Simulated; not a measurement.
Input file:

```yaml
crystal:
  periodic: [false, false, false]
  atoms:
    - {symbol: B, position_ang: [0.000000, 0.000000, 0.089369]}
    - {symbol: N, position_ang: [0.000000, 0.000000, -1.352631]}
    - {symbol: H, position_ang: [0.000000, 0.000000, 1.263261]}
basis:
  gaussian: {orbitals: pcseg-2}
magnetization: {spin_polarized: false, initial_magnetization: 1}
correlation: {active_space: {ras: {orbitals: [4, 1, 67], electrons: 9, max_holes: 2, max_particles: 2}, fixed_orbitals: true}}
```

```sh
$ dft run in.yaml --threads 1 --pin off --events-out ev --progress --plain --max-ram 2393MiB
```

Output:

```
448 factors; integrals over basis functions are off by at most 1.3e-3 eV
mean field evaluation 1: about -2164.9806 eV, gradient 2.4e1 eV
mean field evaluation 2: about -2164.9856 eV, gradient 2.4e1 eV
mean field evaluation 4: about -2166.7715 eV, gradient 3.3e0 eV
mean field evaluation 8: about -2166.8474 eV, gradient 1.7e-1 eV
mean field evaluation 16: about -2166.8490 eV, gradient 7.4e-1 eV
mean field evaluation 32: about -2164.9077 eV, gradient 3.9e-6 eV
mean field -2166.84820855 eV, -79.6302029217 hartree, gradient 2.4e-6 eV, S^2 0.750000; 4 other end points of the search recorded, 0 dependent functions left out
reference -2166.84820855 eV, -79.6302029217 hartree; 7, 6 occupied and 67, 68 virtual orbitals, 448 factors
state -2173.90453386 eV, -79.8895180939 hartree
Total energy: -2173.90453386 eV, -79.8895180939 hartree
```

Ran on 1 thread of Arm Neoverse V1, shared host: 6.5 s wall, 0.19 GiB peak host memory.
